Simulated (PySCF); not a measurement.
Calculation: B3LYP-D3(BJ)/def2-TZVP (PySCF 2.14.0). Isolated molecules, 0 K electronic values unless said otherwise. B3LYP has the VWN-RPA correlation part, as in Gaussian. 

Reference species (SMILES): `CC(=O)C` (neutral, multiplicity 1).

```yaml
HOMO: -6.99 eV
HOMO–LUMO gap: 6.36 eV
```

Changed species: `C1COC1`.

Q: What does the change do to the HOMO and HOMO–LUMO gap?

A: the HOMO goes up by 0.07 eV, to -6.92 eV; the HOMO–LUMO gap goes up by 1.59 eV, to 7.95 eV.
